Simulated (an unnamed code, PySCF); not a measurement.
C₃H₆Cl, charge -1, singlet, at the geometry of the source list, with bond 5-1 at 2.4 times its length. Base run: PySCF with CASSCF(4,6)/6-31G.

PySCF was given this input:
```python
from pyscf import gto, scf, mcscf
import numpy

mol = gto.Mole()
mol.atom = '''
    C     0.049790   -0.684144    0.000000
    C     1.522748   -0.286968    0.000000
    C    -0.842839    0.541121    0.000000
    H    -0.179108   -1.293917    0.879201
    H    -0.499565   -2.147599   -2.110082
    Cl   -2.575649    0.097943    0.000000
    H     1.772043    0.305904   -0.884730
    H     1.772043    0.305904    0.884730
    H    -0.669958    1.154036    0.886460
    H    -0.669958    1.154036   -0.886460
'''
mol.basis = '6-31g'
mol.charge = -1
mol.spin = 0
mol.verbose = 4
mol.build()

mf = scf.RHF(mol)
mf.kernel()
mc = mcscf.CASSCF(mf, 6, 4)
mc.fix_spin_(ss=0.0)
mc.kernel()
occ = numpy.linalg.eigvalsh(mc.fcisolver.make_rdm1(mc.ci, mc.ncas, mc.nelecas))[::-1]
ss = mc.fcisolver.spin_square(mc.ci, mc.ncas, mc.nelecas)[0]
print('natural occupations', occ.round(4), ' <S^2>', round(ss, 4))
```

Programs used: unnamed code, PySCF; a row that names a program was run with it.

The base run was repeated with changes; each row names its change, and settings that it needs were set with it.

```csv
change,ΔE vs base (kcal/mol),natural occupations,<S^2> of the state
base,0.000,1.92 1.66 0.39 0.02 0.01 0.00,0.00
"active space = 2 electrons, 3 orbitals",12.51,1.56 0.44 0.00,0.00
code = unnamed,[?],-,-
orbitals = fixed (CASCI),24.27,1.97 1.74 0.28 0.01 0.00 0.00,0.00
"active space = 6 electrons, 7 orbitals",[?],[?],0.00
conv_tol = 1e-5,0.009,1.92 1.66 0.39 0.02 0.01 0.00,0.00
start = MP2 natural orbitals,0.000,1.92 1.66 0.39 0.02 0.01 0.00,0.00
fix_spin_ = off,0.000,1.92 1.66 0.39 0.02 0.01 0.00,0.00
"active space = 2 electrons, 4 orbitals",12.45,1.56 0.44 0.00 0.00,0.00
solver = newton,0.000,1.91 1.66 0.39 0.02 0.01 0.00,0.00
correction = SC-NEVPT2,[?],1.92 1.66 0.39 0.02 0.01 0.00,0.00
```

### Question
Fill in the missing entries.

### Answer

- code = unnamed, ΔE vs base (kcal/mol): -3.37
- active space = 6 electrons, 7 orbitals, ΔE vs base (kcal/mol): -19.07
- active space = 6 electrons, 7 orbitals, natural occupations: 1.97 1.92 1.67 0.38 0.03 0.02 0.01
- correction = SC-NEVPT2, ΔE vs base (kcal/mol): -189.7

Active orbitals are taken around the Fermi level unless the row says otherwise; CASSCF can end in different local minima, and two programs can end on different orbitals. State-averaged rows give the lowest state.
